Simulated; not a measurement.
# Molecular dynamics of CH$_{5}$B

Input file:

```yaml
crystal:
  periodic: [false, false, false]
  atoms:
    - { symbol: B, position_ang: [0.233211, -0.039641, -0.543012] }
    - { symbol: C, position_ang: [0.944964, -0.045758, 1.435317] }
    - { symbol: H, position_ang: [0.128258, -0.597472, 1.903106] }
    - { symbol: H, position_ang: [1.91108, -0.438433, 1.767625] }
    - { symbol: H, position_ang: [0.878629, 1.024157, 1.638037] }
    - { symbol: H, position_ang: [1.246373, -0.39188, 0.173145] }
    - { symbol: H, position_ang: [-0.744014, 0.489027, -0.078917] }
basis:
  gaussian: { orbitals: "6-31G*" }
hamiltonian:
  xc: pbe0
md:
  timestep: 0.5
  n_steps: 200
  ensemble: nve
  temperature: 300.0
  initial_velocities: maxwell_boltzmann
  seed: 8905
```

Launched with:

```bash
$ dft run input.yaml --threads 1 --pin off --max-ram 2048MiB --backend cpu --events-out ev --progress --plain --runs-dir out
```

It starts at the highest image of a converged band. Of that band: Neighbouring images differ by up to 2.3 eV, so the band resolves the path poorly. A vibrational analysis at the climbing image gives one clearly imaginary mode, 995i cm⁻¹: a first-order saddle point.

Output, in part (one step line in 3, the closing report, with atoms numbered from 0):

```
md step     0: t =     0.00 fs  T =   300.0 K  F+E_penalty+E_count = -1787.31835899 eV  E_kin = 0.193890 eV  conserved = -1787.12446899 eV  (21 SCF iters)
md step     3: t =     1.50 fs  T =   271.4 K  F+E_penalty+E_count = -1787.29968994 eV  E_kin = 0.175383 eV  conserved = -1787.12430647 eV  (23 SCF iters)
md step     6: t =     3.00 fs  T =   216.1 K  F+E_penalty+E_count = -1787.26384155 eV  E_kin = 0.139678 eV  conserved = -1787.12416357 eV  (23 SCF iters)
md step     9: t =     4.50 fs  T =   168.6 K  F+E_penalty+E_count = -1787.23321811 eV  E_kin = 0.108993 eV  conserved = -1787.12422538 eV  (23 SCF iters)
md step    12: t =     6.00 fs  T =   132.8 K  F+E_penalty+E_count = -1787.20994632 eV  E_kin = 0.085853 eV  conserved = -1787.12409298 eV  (23 SCF iters)
md step    15: t =     7.50 fs  T =   142.4 K  F+E_penalty+E_count = -1787.21588222 eV  E_kin = 0.092011 eV  conserved = -1787.12387148 eV  (22 SCF iters)
md step    18: t =     9.00 fs  T =   231.0 K  F+E_penalty+E_count = -1787.27356766 eV  E_kin = 0.149313 eV  conserved = -1787.12425503 eV  (22 SCF iters)
md step    21: t =    10.50 fs  T =   326.2 K  F+E_penalty+E_count = -1787.33554024 eV  E_kin = 0.210853 eV  conserved = -1787.12468735 eV  (23 SCF iters)
md step    24: t =    12.00 fs  T =   343.8 K  F+E_penalty+E_count = -1787.34670711 eV  E_kin = 0.222178 eV  conserved = -1787.12452898 eV  (22 SCF iters)
md step    27: t =    13.50 fs  T =   305.1 K  F+E_penalty+E_count = -1787.32143523 eV  E_kin = 0.197212 eV  conserved = -1787.12422306 eV  (22 SCF iters)
md step    30: t =    15.00 fs  T =   269.2 K  F+E_penalty+E_count = -1787.29813283 eV  E_kin = 0.174013 eV  conserved = -1787.12412026 eV  (22 SCF iters)
md step    33: t =    16.50 fs  T =   263.8 K  F+E_penalty+E_count = -1787.29446526 eV  E_kin = 0.170468 eV  conserved = -1787.12399692 eV  (22 SCF iters)
md step    36: t =    18.00 fs  T =   315.7 K  F+E_penalty+E_count = -1787.32793072 eV  E_kin = 0.204044 eV  conserved = -1787.12388622 eV  (22 SCF iters)
md step    39: t =    19.50 fs  T =   436.7 K  F+E_penalty+E_count = -1787.40669788 eV  E_kin = 0.282239 eV  conserved = -1787.12445870 eV  (22 SCF iters)
md step    42: t =    21.00 fs  T =   518.3 K  F+E_penalty+E_count = -1787.46024732 eV  E_kin = 0.334952 eV  conserved = -1787.12529490 eV  (22 SCF iters)
md step    45: t =    22.50 fs  T =   460.7 K  F+E_penalty+E_count = -1787.42180963 eV  E_kin = 0.297760 eV  conserved = -1787.12404955 eV  (22 SCF iters)
md step    48: t =    24.00 fs  T =   493.3 K  F+E_penalty+E_count = -1787.44265843 eV  E_kin = 0.318803 eV  conserved = -1787.12385531 eV  (22 SCF iters)
md step    51: t =    25.50 fs  T =   639.6 K  F+E_penalty+E_count = -1787.53885255 eV  E_kin = 0.413397 eV  conserved = -1787.12545589 eV  (22 SCF iters)
md step    54: t =    27.00 fs  T =   625.2 K  F+E_penalty+E_count = -1787.52883462 eV  E_kin = 0.404053 eV  conserved = -1787.12478151 eV  (22 SCF iters)
md step    57: t =    28.50 fs  T =   528.2 K  F+E_penalty+E_count = -1787.46517918 eV  E_kin = 0.341371 eV  conserved = -1787.12380842 eV  (20 SCF iters)
md step    60: t =    30.00 fs  T =   536.5 K  F+E_penalty+E_count = -1787.47045502 eV  E_kin = 0.346743 eV  conserved = -1787.12371242 eV  (20 SCF iters)
md step    63: t =    31.50 fs  T =   671.6 K  F+E_penalty+E_count = -1787.55858551 eV  E_kin = 0.434066 eV  conserved = -1787.12451938 eV  (22 SCF iters)
md step    66: t =    33.00 fs  T =   769.6 K  F+E_penalty+E_count = -1787.62300657 eV  E_kin = 0.497401 eV  conserved = -1787.12560554 eV  (22 SCF iters)
md step    69: t =    34.50 fs  T =   680.0 K  F+E_penalty+E_count = -1787.56367215 eV  E_kin = 0.439467 eV  conserved = -1787.12420506 eV  (22 SCF iters)
md step    72: t =    36.00 fs  T =   668.4 K  F+E_penalty+E_count = -1787.55579906 eV  E_kin = 0.432001 eV  conserved = -1787.12379758 eV  (21 SCF iters)
md step    75: t =    37.50 fs  T =   787.7 K  F+E_penalty+E_count = -1787.63481670 eV  E_kin = 0.509090 eV  conserved = -1787.12572642 eV  (22 SCF iters)
md step    78: t =    39.00 fs  T =   720.7 K  F+E_penalty+E_count = -1787.59038503 eV  E_kin = 0.465763 eV  conserved = -1787.12462191 eV  (22 SCF iters)
md step    81: t =    40.50 fs  T =   609.1 K  F+E_penalty+E_count = -1787.51729576 eV  E_kin = 0.393668 eV  conserved = -1787.12362762 eV  (22 SCF iters)
md step    84: t =    42.00 fs  T =   649.9 K  F+E_penalty+E_count = -1787.54393216 eV  E_kin = 0.420051 eV  conserved = -1787.12388087 eV  (21 SCF iters)
md step    87: t =    43.50 fs  T =   790.1 K  F+E_penalty+E_count = -1787.63582061 eV  E_kin = 0.510611 eV  conserved = -1787.12520927 eV  (22 SCF iters)
md step    90: t =    45.00 fs  T =   788.9 K  F+E_penalty+E_count = -1787.63529221 eV  E_kin = 0.509855 eV  conserved = -1787.12543719 eV  (22 SCF iters)
md step    93: t =    46.50 fs  T =   677.9 K  F+E_penalty+E_count = -1787.56137127 eV  E_kin = 0.438103 eV  conserved = -1787.12326871 eV  (21 SCF iters)
md step    96: t =    48.00 fs  T =   769.7 K  F+E_penalty+E_count = -1787.62274117 eV  E_kin = 0.497438 eV  conserved = -1787.12530310 eV  (22 SCF iters)
md step    99: t =    49.50 fs  T =   777.4 K  F+E_penalty+E_count = -1787.62769379 eV  E_kin = 0.502464 eV  conserved = -1787.12522941 eV  (22 SCF iters)
md step   102: t =    51.00 fs  T =   647.2 K  F+E_penalty+E_count = -1787.54216508 eV  E_kin = 0.418279 eV  conserved = -1787.12388606 eV  (21 SCF iters)
md step   105: t =    52.50 fs  T =   617.7 K  F+E_penalty+E_count = -1787.52288602 eV  E_kin = 0.399193 eV  conserved = -1787.12369326 eV  (20 SCF iters)
md step   108: t =    54.00 fs  T =   731.1 K  F+E_penalty+E_count = -1787.59721400 eV  E_kin = 0.472503 eV  conserved = -1787.12471081 eV  (22 SCF iters)
md step   111: t =    55.50 fs  T =   787.6 K  F+E_penalty+E_count = -1787.63473783 eV  E_kin = 0.509032 eV  conserved = -1787.12570572 eV  (22 SCF iters)
md step   114: t =    57.00 fs  T =   675.1 K  F+E_penalty+E_count = -1787.55993119 eV  E_kin = 0.436305 eV  conserved = -1787.12362663 eV  (22 SCF iters)
md step   117: t =    58.50 fs  T =   718.4 K  F+E_penalty+E_count = -1787.58896564 eV  E_kin = 0.464333 eV  conserved = -1787.12463297 eV  (22 SCF iters)
md step   120: t =    60.00 fs  T =   781.7 K  F+E_penalty+E_count = -1787.63079506 eV  E_kin = 0.505231 eV  conserved = -1787.12556399 eV  (22 SCF iters)
md step   123: t =    61.50 fs  T =   669.6 K  F+E_penalty+E_count = -1787.55694012 eV  E_kin = 0.432744 eV  conserved = -1787.12419637 eV  (22 SCF iters)
md step   126: t =    63.00 fs  T =   599.7 K  F+E_penalty+E_count = -1787.51129995 eV  E_kin = 0.387612 eV  conserved = -1787.12368810 eV  (20 SCF iters)
md step   129: t =    64.50 fs  T =   679.2 K  F+E_penalty+E_count = -1787.56339976 eV  E_kin = 0.438989 eV  conserved = -1787.12441109 eV  (22 SCF iters)
md step   132: t =    66.00 fs  T =   759.9 K  F+E_penalty+E_count = -1787.61680461 eV  E_kin = 0.491144 eV  conserved = -1787.12566098 eV  (22 SCF iters)
md step   135: t =    67.50 fs  T =   667.9 K  F+E_penalty+E_count = -1787.55572478 eV  E_kin = 0.431642 eV  conserved = -1787.12408274 eV  (22 SCF iters)
md step   138: t =    69.00 fs  T =   669.6 K  F+E_penalty+E_count = -1787.55696345 eV  E_kin = 0.432758 eV  conserved = -1787.12420588 eV  (22 SCF iters)
md step   141: t =    70.50 fs  T =   751.8 K  F+E_penalty+E_count = -1787.61146103 eV  E_kin = 0.485910 eV  conserved = -1787.12555120 eV  (22 SCF iters)
md step   144: t =    72.00 fs  T =   676.0 K  F+E_penalty+E_count = -1787.56129332 eV  E_kin = 0.436898 eV  conserved = -1787.12439536 eV  (22 SCF iters)
md step   147: t =    73.50 fs  T =   605.5 K  F+E_penalty+E_count = -1787.51517968 eV  E_kin = 0.391330 eV  conserved = -1787.12384945 eV  (22 SCF iters)
md step   150: t =    75.00 fs  T =   655.4 K  F+E_penalty+E_count = -1787.54786595 eV  E_kin = 0.423566 eV  conserved = -1787.12430002 eV  (22 SCF iters)
md step   153: t =    76.50 fs  T =   729.0 K  F+E_penalty+E_count = -1787.59656406 eV  E_kin = 0.471136 eV  conserved = -1787.12542824 eV  (22 SCF iters)
md step   156: t =    78.00 fs  T =   658.3 K  F+E_penalty+E_count = -1787.54983907 eV  E_kin = 0.425439 eV  conserved = -1787.12440000 eV  (22 SCF iters)
md step   159: t =    79.50 fs  T =   633.9 K  F+E_penalty+E_count = -1787.53369394 eV  E_kin = 0.409689 eV  conserved = -1787.12400538 eV  (22 SCF iters)
md step   162: t =    81.00 fs  T =   713.3 K  F+E_penalty+E_count = -1787.58638448 eV  E_kin = 0.460992 eV  conserved = -1787.12539235 eV  (20 SCF iters)
md step   165: t =    82.50 fs  T =   671.1 K  F+E_penalty+E_count = -1787.55826576 eV  E_kin = 0.433730 eV  conserved = -1787.12453570 eV  (22 SCF iters)
md step   168: t =    84.00 fs  T =   613.0 K  F+E_penalty+E_count = -1787.52023376 eV  E_kin = 0.396191 eV  conserved = -1787.12404253 eV  (22 SCF iters)
md step   171: t =    85.50 fs  T =   643.4 K  F+E_penalty+E_count = -1787.54006006 eV  E_kin = 0.415819 eV  conserved = -1787.12424069 eV  (22 SCF iters)
md step   174: t =    87.00 fs  T =   712.2 K  F+E_penalty+E_count = -1787.58550503 eV  E_kin = 0.460308 eV  conserved = -1787.12519746 eV  (22 SCF iters)
md step   177: t =    88.50 fs  T =   667.8 K  F+E_penalty+E_count = -1787.55630267 eV  E_kin = 0.431609 eV  conserved = -1787.12469333 eV  (22 SCF iters)
md step   180: t =    90.00 fs  T =   619.3 K  F+E_penalty+E_count = -1787.52426107 eV  E_kin = 0.400272 eV  conserved = -1787.12398949 eV  (22 SCF iters)
md step   183: t =    91.50 fs  T =   668.3 K  F+E_penalty+E_count = -1787.55707426 eV  E_kin = 0.431933 eV  conserved = -1787.12514147 eV  (22 SCF iters)
md step   186: t =    93.00 fs  T =   646.1 K  F+E_penalty+E_count = -1787.54202635 eV  E_kin = 0.417548 eV  conserved = -1787.12447826 eV  (22 SCF iters)
md step   189: t =    94.50 fs  T =   622.1 K  F+E_penalty+E_count = -1787.52632788 eV  E_kin = 0.402080 eV  conserved = -1787.12424812 eV  (22 SCF iters)
md step   192: t =    96.00 fs  T =   650.9 K  F+E_penalty+E_count = -1787.54502830 eV  E_kin = 0.420651 eV  conserved = -1787.12437760 eV  (22 SCF iters)
md step   195: t =    97.50 fs  T =   696.3 K  F+E_penalty+E_count = -1787.57497526 eV  E_kin = 0.450026 eV  conserved = -1787.12494945 eV  (22 SCF iters)
md step   198: t =    99.00 fs  T =   668.0 K  F+E_penalty+E_count = -1787.55640364 eV  E_kin = 0.431728 eV  conserved = -1787.12467538 eV  (22 SCF iters)
md step   200: t =   100.00 fs  T =   633.3 K  F+E_penalty+E_count = -1787.53345083 eV  E_kin = 0.409328 eV  conserved = -1787.12412326 eV  (20 SCF iters)
Total energy: -1787.53347064 eV, -65.6906434124 hartree
Atom 0 at    -0.377585     0.010090    -1.931000 Å, force    -0.061254     0.076550     0.057963 eV/Å
Atom 1 at     1.401856    -0.116203     2.445494 Å, force     0.871049     0.443724     2.448542 eV/Å
Atom 2 at     0.735682    -0.807594     2.973872 Å, force     0.101094     0.226826     0.128476 eV/Å
Atom 3 at     2.439866    -0.201628     2.836276 Å, force    -0.606523    -0.105468     0.076290 eV/Å
Atom 4 at     1.106368     0.930843     2.590109 Å, force    -0.217473    -0.264069    -0.271194 eV/Å
Atom 5 at     1.460428    -0.416231     1.456429 Å, force    -0.154841    -0.302115    -2.401504 eV/Å
Atom 6 at    -1.215893     0.886087    -1.605555 Å, force     0.067948    -0.075448    -0.038574 eV/Å
Dipole moment:    -0.169328     0.179600     0.059527 e Å
```

The run went to its last step. The conserved energy stayed within 0.19 meV per atom of its start (net change 0.049 meV per atom), so the integration is sound. The kinetic energy rose, since the run started high on the potential surface and went downhill. It ends in pieces (BH + CH4), so much of that is their flight and rotation, not heat. A run of 0.1 ps of so small a system gives no equilibrium averages. The orbitals stay closed-shell, which can raise the energy where a bond breaks towards radicals; this wasn't checked here.

Between its relaxed ends the band would form C2–H6 and break B1–C2, B1–H6. These pairs go: C2–H6 1.34 → 1.04 Å, B1–C2 2.10 → 4.73 Å, B1–H6 1.29 → 3.88 Å. In the last frame they stand as after the step (other bonds may differ from the relaxed reactants and products). It ends as BH + CH4. Pairs count as bonded within 1.25 times the sum of covalent radii (0.12 Å more for H–H).

Last frame:

```xyz
7
Properties=species:S:1:pos:R:3
B -0.378 0.010 -1.931
C 1.402 -0.116 2.446
H 0.736 -0.808 2.974
H 2.440 -0.202 2.836
H 1.106 0.931 2.590
H 1.460 -0.416 1.456
H -1.216 0.886 -1.606
```

Time of the run: 2.4 min on 1 thread of Arm Neoverse V1 (shared host), peak memory 0.079 GiB.
